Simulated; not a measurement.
# AlAg: from a trial structure to a relaxed crystal

Method: DFT PBE, scalar-relativistic, plane waves, PAW. Cutoff 420 eV, Γ-centred k mesh, Gaussian smearing, no spin polarisation in the final step.

The start puts AlAg on the rock salt structure type (Fm-3m, No. 225), with Al in place of Na, Ag in place of Cl, at a guessed volume.

```xyz
2
Lattice="0.0000 2.5490 2.5490 2.5490 0.0000 2.5490 2.5490 2.5490 0.0000" Properties=species:S:1:pos:R:3 pbc="T T T"
Al    0.0000    0.0000    0.0000
Ag    2.5490    2.5490    2.5490
```

Cell and atoms relax at zero pressure; the relaxation can't lower the symmetry of the start. After a coarse first stage the cell is made exact in the group found at 0.06 Å.

The zero of energy is the elements' standard structures at the same level; no fitted shifts are applied.

Question: Which crystal results?

Answer: It keeps Fm-3m (No. 225). The result has the rock salt structure. Conventional cell: a = 5.407 Å. Around Al lie 6 Ag at 2.70 Å; around Ag lie 6 Al at 2.70 Å.

```
Al Ag
1.0
     0.00000    2.70350    2.70350
     2.70350    0.00000    2.70350
     2.70350    2.70350    0.00000
Al Ag
1 1
Direct
  0.00000 0.00000 0.00000
  0.50000 0.50000 0.50000
```

Question: What are its volume, energy, density and gap?

Answer: The volume per atom is 19.76 Å³, the density is 5.67 g/cm³ and the energy over the elements is 0.24 eV/atom. The gap on the 18×18×18 mesh is 0 eV (a metal).

The final run used a 18×18×18 mesh on its 2-atom cell and 0.10 eV smearing. For metals, differences of a few meV/atom aren't resolved. A structure relaxed within its symmetry needn't be a true minimum.

Cost: 3 runs of about 0.38 core-minutes in all, on Arm Neoverse V2 (shared hosts).